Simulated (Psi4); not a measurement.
**UBHLYP/aug-cc-pVDZ run of CH5Si (SMILES C[SiH2])**

Aim: the vertical ionisation energy of CH5Si at UBHLYP/aug-cc-pVDZ, from 2 runs. 

The results are computed with Psi4 1.11.

1 further run of the same task is left out (it didn't finish).

## Step 1: Starting point

The species is CH5Si (7 atoms), meant as a doublet with charge 0. SMILES: `C[SiH2]`. Geometry: relaxed at PBE0-D4/def2-TZVP.

Bond lengths: C1–Si2 1.875 Å, C1–H3 1.094 Å, C1–H4 1.092 Å, C1–H5 1.092 Å, Si2–H6 1.491 Å, Si2–H7 1.490 Å. Angles: C1–Si2–H6 111.8°, C1–Si2–H7 111.8°, Si2–C1–H3 110.5°, Si2–C1–H4 110.8°, Si2–C1–H5 110.8°, H6–Si2–H7 109.5°, H3–C1–H4 108.1°, H3–C1–H5 108.2°, H4–C1–H5 108.3°.

## Step 2: Energy and gradient at UBHLYP/aug-cc-pVDZ

Input file input.json:

```json
{
  "schema_name": "qcschema_input",
  "schema_version": 1,
  "molecule": {
    "schema_name": "qcschema_molecule",
    "schema_version": 2,
    "symbols": ["C", "Si", "H", "H", "H", "H", "H"],
    "geometry": [-0.23168042, -1.51782802, 0.17990193, 0.33296974, 1.95548859, 0.593374, -0.38701591, -1.99347209, -1.82660927, 1.32129651, -2.61405815, 0.98171272, -1.97873223, -2.09324963, 1.11399355, -1.79807441, 3.48919032, -0.42651119, 2.74123672, 2.77411795, -0.61605072],
    "molecular_charge": 0,
    "molecular_multiplicity": 2,
    "fix_symmetry": "c1",
    "fix_com": true,
    "fix_orientation": true
  },
  "driver": "gradient",
  "model": {
    "method": "bhhlyp",
    "basis": "aug-cc-pVDZ"
  },
  "keywords": {
    "reference": "uks",
    "puream": true,
    "e_convergence": 1e-09,
    "d_convergence": 1e-08,
    "scf_type": "pk",
    "dft_radial_points": 99,
    "dft_spherical_points": 590,
    "maxiter": 100,
    "scf_properties": ["MULLIKEN_CHARGES", "WIBERG_LOWDIN_INDICES", "QUADRUPOLE"]
  }
}
```

Run with:

```sh
$ psi4 --qcschema input.json -n 1 --memory 2200MB
```

stdout:

```text
[...]
  Running in c1 symmetry.
[...]
  Nuclear repulsion =   55.683077169544077
[...]
  Multiplicity = 2
[...]
  Nalpha       = 13
  Nbeta        = 12
[...]
    Number of basis functions: 95
[...]
   @UKS iter   1:  -330.33665257214597   -4.10027e-01   6.20753e-03 DIIS/ADIIS
[...]
   @UKS iter  12:  -330.52531066463689   -2.50111e-12   3.13004e-09 DIIS
[...]
   @S^2 Observed:                7.519760737E-01
[...]
    Orbital Energies [Eh]
    ---------------------
    Alpha Occupied:
       1A    -67.160068     2A    -10.584950     3A     -5.614905
       4A     -3.882905     5A     -3.876037     6A     -3.875788
       7A     -0.810234     8A     -0.588557     9A     -0.482314
      10A     -0.480570    11A     -0.396881    12A     -0.389776
      13A     -0.249640
    Alpha Virtual:
      14A      0.007312    15A      0.024461    16A      0.034087
      17A      0.035728    18A      0.051841    19A      0.063487
      20A      0.064909    21A      0.067498    22A      0.098682
      23A      0.112665    24A      0.118803    25A      0.126618
[...]
  @UKS Final Energy:  -330.52531066463689
   => Energetics <=
    Nuclear Repulsion Energy =             55.6830771695440774
    One-Electron Energy =                -565.5715613421365333
    Two-Electron Energy =                 193.8703041262908755
    DFT Exchange-Correlation Energy =     -14.5071306183352764
    Empirical Dispersion Energy =           0.0000000000000000
    VV10 Nonlocal Energy =                  0.0000000000000000
    Total Energy =                       -330.5253106646368906
[...]
 Multipole Moments:
 ------------------------------------------------------------------------------------
     Multipole            Electronic (a.u.)      Nuclear  (a.u.)        Total (a.u.)
 ------------------------------------------------------------------------------------
 L = 1.  Multiply by 2.5417464519 to convert [e a0] to [Debye]
 Dipole X            :         -3.2234164            3.1702045           -0.0532119
 Dipole Y            :        -18.1612370           17.8324005           -0.3288364
 Dipole Z            :         -8.6501289            8.6131827           -0.0369462
 Magnitude           :                                                    0.3351566
 L = 2.  Multiply by 1.3450342976 to convert [e a0^2] to [Debye ang]
 Quadrupole XX       :        -35.2517736           18.4326561          -16.8191175
 Quadrupole XY       :        -14.1391611           14.0157958           -0.1233653
[...]
  Mulliken Charges: (a.u.)
   Center  Symbol    Alpha    Beta     Spin     Total
       1     C     2.73245  2.71024  0.02221  0.55731
       2    SI     7.45192  6.55822  0.89369 -0.01014
       3     H     0.65299  0.63574  0.01725 -0.28873
       4     H     0.64317  0.64590 -0.00273 -0.28907
       5     H     0.64331  0.64603 -0.00272 -0.28934
       6     H     0.43811  0.40199  0.03612  0.15989
       7     H     0.43805  0.40188  0.03618  0.16007
   Total alpha = 13.00000, Total beta = 12.00000, Total charge =  0.00000
  Wiberg Bond Indices using Orthogonal Lowdin Orbitals:
[...]
  -Total Gradient:
     Atom            X                  Y                   Z
    ------   -----------------  -----------------  -----------------
       1        0.000584312011     0.003902463383     0.000428387935
       2       -0.000717123738    -0.004682156376    -0.000481418841
       3        0.000024254457     0.000211773018    -0.000420715079
       4        0.000430794665     0.000073114359     0.000270209465
       5       -0.000329601230     0.000209317639     0.000283260981
       6       -0.000155313186     0.000172831125    -0.000038605515
       7        0.000162701454     0.000112755091    -0.000040865428
[...]
```

The result, in JSON:

```text
{
 "driver": "gradient",
 "model": {
  "method": "bhhlyp",
  "basis": "aug-cc-pVDZ"
 },
 "success": true,
 "return_result": [0.0005843120107636608, 0.0039024633831139105, 0.00042838793477742096, -0.0007171237384933147, -0.004682156375635155, -0.0004814188405474207, 2.4254456705155927e-05, 0.0002117730178716054, -0.00042071507896275506, 0.00043079466530778626, 7.311435880231337e-05, 0.00027020946475597024, -0.00032960122955230653, 0.00020931763894081745, 0.0002832609809377204, -0.00015531318554962148, 0.00017283112494537178, -3.8605514759263576e-05, 0.0001627014543033184, 0.00011275509139763856, -4.086542797466369e-05],
 "properties": {
  "calcinfo_nbasis": 95,
  "calcinfo_nmo": 95,
  "calcinfo_nalpha": 13,
  "calcinfo_nbeta": 12,
  "calcinfo_natom": 7,
  "nuclear_repulsion_energy": 55.68307716954408,
  "return_energy": -330.5253106646369,
  "return_gradient": [0.0005843120107636608, 0.0039024633831139105, 0.00042838793477742096, -0.0007171237384933147, -0.004682156375635155, -0.0004814188405474207, 2.4254456705155927e-05, 0.0002117730178716054, -0.00042071507896275506, 0.00043079466530778626, 7.311435880231337e-05, 0.00027020946475597024, -0.00032960122955230653, 0.00020931763894081745, 0.0002832609809377204, -0.00015531318554962148, 0.00017283112494537178, -3.8605514759263576e-05, 0.0001627014543033184, 0.00011275509139763856, -4.086542797466369e-05],
  "scf_one_electron_energy": -565.5715613421365,
  "scf_two_electron_energy": 193.87030412629088,
  "scf_xc_energy": -14.507130618335276,
  "scf_dipole_moment": [-0.05321192796066354, -0.32883643327531686, -0.03694624643090805],
  "scf_total_energy": -330.5253106646369,
  "scf_total_gradient": [0.0005843120107636608, 0.0039024633831139105, 0.00042838793477742096, -0.0007171237384933147, -0.004682156375635155, -0.0004814188405474207, 2.4254456705155927e-05, 0.0002117730178716054, -0.00042071507896275506, 0.00043079466530778626, 7.311435880231337e-05, 0.00027020946475597024, -0.00032960122955230653, 0.00020931763894081745, 0.0002832609809377204, -0.00015531318554962148, 0.00017283112494537178, -3.8605514759263576e-05, 0.0001627014543033184, 0.00011275509139763856, -4.086542797466369e-05],
  "scf_iterations": 12
 }
}
```

Run time: 68 s. Hardware: 1 thread of Intel Xeon Platinum 8259CL at 2.50GHz (Skylake/Cascade Lake), shared host; peak memory 1 GiB.

## Step 3: The singlet cation: the energy at BHLYP/aug-cc-pVDZ

Input file calc.py:

```python
import psi4

psi4.set_memory(2200000000)
psi4.set_num_threads(1)
psi4.set_output_file('output.dat', False)

geom = psi4.geometry("""
1 1
C
Si 1 1.87494
H 1 1.094317 2 110.52863
H 1 1.091743 3 108.14509 2 -121.48438
H 1 1.091674 4 108.25734 3 116.95988
H 2 1.490529 1 111.77425 5 -58.24645
H 2 1.490422 6 109.46142 1 124.39949
symmetry c1
""")

options = {'basis': 'aug-cc-pVDZ', 'puream': True, 'e_convergence': 1e-09, 'd_convergence': 1e-08, 'scf_type': 'pk', 'dft_radial_points': 99, 'dft_spherical_points': 590}
psi4.set_options(options)

E, wfn = psi4.energy("bhhlyp", molecule=geom, return_wfn=True)
psi4.oeprop(wfn, "LOWDIN_CHARGES", "WIBERG_LOWDIN_INDICES", "MAYER_INDICES", title="BHHLYP")
print(f'bhhlyp energy: {E:.10f} Eh')
```

Run with:

```sh
$ python calc.py
```

output.dat:

```text
[...]
  Running in c1 symmetry.
[...]
  Nuclear repulsion =   55.683071782465383
[...]
  Multiplicity = 1
[...]
  Nalpha       = 12
  Nbeta        = 12
[...]
    Number of basis functions: 95
[...]
   @RKS iter   1:  -330.05323228072677   -1.26607e-01   5.90230e-03 DIIS/ADIIS
[...]
   @RKS iter  10:  -330.22539794599476   -1.98952e-11   9.84351e-09 DIIS
[...]
    Orbital Energies [Eh]
    ---------------------
    Doubly Occupied:
       1A    -67.481356     2A    -10.810769     3A     -5.929552
       4A     -4.197022     5A     -4.189467     6A     -4.189067
       7A     -1.032316     8A     -0.833286     9A     -0.700950
      10A     -0.693117    11A     -0.640596    12A     -0.626825
[...]
  @RKS Final Energy:  -330.22539794599476
   => Energetics <=
    Nuclear Repulsion Energy =             55.6830717824653831
    One-Electron Energy =                -558.8837335842971470
    Two-Electron Energy =                 187.3317424316940105
    DFT Exchange-Correlation Energy =     -14.3564785758570075
    Empirical Dispersion Energy =           0.0000000000000000
    VV10 Nonlocal Energy =                  0.0000000000000000
    Total Energy =                       -330.2253979459947573
[...]
 Multipole Moments:
 ------------------------------------------------------------------------------------
     Multipole            Electronic (a.u.)      Nuclear  (a.u.)        Total (a.u.)
 ------------------------------------------------------------------------------------
 L = 1.  Multiply by 2.5417464519 to convert [e a0] to [Debye]
 Dipole X            :          0.0026552           -0.0019663            0.0006890
 Dipole Y            :         -1.4308838            1.1039403           -0.3269435
 Dipole Z            :          2.8678039           -2.3714353            0.4963686
 Magnitude           :                                                    0.5943688
[...]
```

The script printed:

```text
bhhlyp energy: -330.2253979460 Eh
```

It took 29 s on 1 thread of Intel Xeon Platinum 8259CL at 2.50GHz (Skylake/Cascade Lake), shared host; peak memory 1 GiB.

## Step 4: Summary of results

Level: UBHLYP/aug-cc-pVDZ.

| quantity | value |
| --- | --- |
| doublet CH5Si: total energy | -330.52531 Eh |
| doublet CH5Si: dipole moment | 0.85 D |
| doublet CH5Si: HOMO energy (highest over α and β) | -6.79 eV |
| doublet CH5Si: LUMO energy (lowest over α and β) | -1.41 eV |
| doublet CH5Si: ⟨S²⟩ | 0.752 |
| doublet CH5Si: largest force on an atom | 0.245 eV/Å |
| singlet cation: total energy | -330.22540 Eh |
| singlet cation: HOMO energy | -17.06 eV |
| singlet cation: LUMO energy | -9.44 eV |
| singlet cation: HOMO–LUMO gap | 7.61 eV |
| vertical ionisation energy (to the singlet cation) | 8.161 eV |

The vertical ionisation energy comes to 8.16 eV (787 kJ/mol). Mulliken charges (doublet CH5Si) run from -0.29 on H5 to +0.56 on C1; in a basis this large or diffuse they mean little.
